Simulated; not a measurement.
Compare A (`C=C(C)C(=O)Cl`) with its isomer B (`CC=C=C(O)Cl`).

Gas-phase electronic energies from the program, PBE0-D4/def2-TZVP geometries. CCSD(T)/CBS is the MP2 limit (def2-TZVPP, def2-QZVPP) plus CCSD(T) − MP2 in def2-TZVPP, frozen cores. Functionals use def2-TZVPP. B3LYP here is the variant with VWN-RPA as its local correlation; programs differ in this. One conformer a species, not always the lowest.

(1) Which isomer does CCSD(T)/CBS put lower? Give the gap. (Best estimate.)

(2) Give E(B) − E(A) in kJ/mol with ωB97M-V, B2PLYP, B3LYP, PBE0-D4, CCSD/def2-TZVPP, PBE-D4, MP2/def2-TZVPP. (Best estimate.)

Largest T1 diagnostic: 0.014.

Results:

(1) The calculation gave: A, by 148.5 kJ/mol.

(2) The calculation gave: ωB97M-V 148.4, B2PLYP 149.9, B3LYP 142.0, PBE0-D4 143.9, CCSD/def2-TZVPP 148.5, PBE-D4 144.5, MP2/def2-TZVPP 155.9. None reverses the order clearly.

The D4 term adds +5.6 kJ/mol with B3LYP and +2.8 kJ/mol with PBE0; it sums over pairs of atoms, weighted by their polarisabilities, and B3LYP, whose exchange is more repulsive, gets the larger term.

Wall times of runs on species here (11 atoms): PBE-D4/def2-TZVPP single point (2 runs), 2.6 to 3 s each; CCSD(T)/def2-TZVPP single point (2 runs), 3.4 to 4.5 min each. They ran on 4 threads of Arm Neoverse V1 or Arm Neoverse V2. The hosts were shared, and the program was a development build.
